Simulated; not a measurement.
What does this script print? It uses the DFT code, driven from Python.

`ch4osi.py`
```python
"""One bond of CH4OSi held at set lengths while the rest relaxes."""

import dft as az
import numpy as np

GEOMETRY = """
C    -0.67790    0.45290   -0.29950
Si    1.04620    0.08090   -0.57840
O     1.53270   -1.20150    0.32280
H    -1.29920   -0.33590   -0.57220
H    -1.02900    1.34200   -0.94540
H    -0.92060    0.77420    0.73240
H     1.40920   -1.18060    1.29470
"""

geometry = az.Crystal.molecule()
for line in GEOMETRY.strip().splitlines():
    symbol, *xyz = line.split()
    geometry = geometry.atom(symbol, [float(v) for v in xyz])

base = (
    geometry.calculation()
    .basis(gaussian="def2-SVP")  # the orbital basis, by name
    .functional("b3lyp")
)
symbols = [site.symbol for site in geometry.cartesian_sites]
pairs = [(0, 1), (0, 3), (0, 4), (0, 5), (1, 2), (2, 6)]
print("held (A)   E (eV)        ", "  ".join(f"{symbols[i]}{i}-{symbols[j]}{j}" for i, j in pairs))
for length in [1.06, 1.15, 1.25, 1.38, 1.56]:
    r = base.relax(constraints=[az.DistanceConstraint((0, 4), at=length)], force_tolerance=0.02, max_steps=60).run(threads=1, pin="off").report
    xyz = np.array(r["positions_ang"])
    print(f"{length:6.2f} {r['free_energy_ev']:14.5f}  ", "  ".join(f"{np.linalg.norm(xyz[i] - xyz[j]):.3f}" for i, j in pairs))
```

```console
$ python ch4osi.py
held (A)   E (eV)         C0-Si1  C0-H3  C0-H4  C0-H5  Si1-O2  O2-H6
DeckWarning: relax.constraints: the input's atoms, or those drawn, lie off the distances that are held; a relaxation that starts there is brought onto them ahead of its first SCF, by positions alone, an atom by 4.68e-2 Å at the most. With the symmetry [...]
  1.06   -11022.47172   1.930  1.107  1.060  1.107  1.679  0.969
  1.15   -11022.46962   1.928  1.107  1.150  1.107  1.678  0.969
  1.25   -11022.23611   1.926  1.107  1.250  1.106  1.679  0.969
  1.38   -11021.81404   1.915  1.101  1.380  1.104  1.678  0.969
  1.56   -11021.09704   1.903  1.100  1.560  1.103  1.678  0.968
```
(Warnings from the package without file and line, shortened, repeats left out.)

Total energies depend on the basis set; only differences at equal settings carry meaning. The energies are electronic: no zero-point or thermal terms, and the basis set is short of its limit. b3lyp holds the VWN-RPA fit, as in Gaussian; the form of ORCA and Turbomole is b3lyp5. 

Cost: 6 timed runs behind this (inputs of 7 atoms) took 26 s to 3.5 min of wall time each (median 42 s), on one thread of Intel Xeon Platinum 8259CL (Skylake/Cascade Lake). The hosts were shared with other jobs. The program was a development build.
